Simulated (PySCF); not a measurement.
Metal–ligand bonds in Zn(CH3)1–Y. All species are isolated molecules in the gas phase. One relaxed conformer stands for each flexible species; it need not be the lowest. Multiplicities are imposed; where one is given, others were not computed. Quantity: electronic energy of homolysis of the metal–ligand bond (relaxed doublet parts, no counterpoise, zero-point or spin–orbit term). Level 1: PBE-D3(BJ)/def2-TZVP // PBE-D3(BJ)/def2-SVP (PySCF). Level 2: B3LYP-D3(BJ)/def2-TZVP // PBE-D3(BJ)/def2-SVP (PySCF). B3LYP has the VWN-RPA correlation part, as in Gaussian.

```
case                         level 1 (kcal/mol)  level 2 (kcal/mol)
---------------------------  ------------------  ------------------
N(CH3)2: [Zn(CH3)(N(CH3)2)]                68.1                64.9
CH3: [Zn(CH3)2]                            74.5                70.0
OCH3: [Zn(CH3)(OCH3)]                      84.8                82.3
NH2: [Zn(CH3)(NH2)]                        86.1                81.3
SH: [Zn(CH3)(SH)]                          87.3            withheld
```

Task: Fit level 2 = a + b·x to the 4 complete rows by least squares, with x = level 1 in kcal/mol. Give a, b and the rms residual, and predict the withheld value.

Result: Means of the 4 rows: x̄ = 78.375, ȳ = 74.625 kcal/mol. Σ(x − x̄)² = 221.55 and Σ(x − x̄)(y − ȳ) = 218.72, so b = 0.987 and a = ȳ − b·x̄ = -2.73 kcal/mol. The rms residual is 0.93 kcal/mol. At x = 87.3 the line gives 83.4 kcal/mol, outside the range of the fitted rows. The run for SH: [Zn(CH3)(SH)] gave 82.7 kcal/mol, so the line is off by 0.7 kcal/mol, within twice the rms residual.

Codes: PySCF.
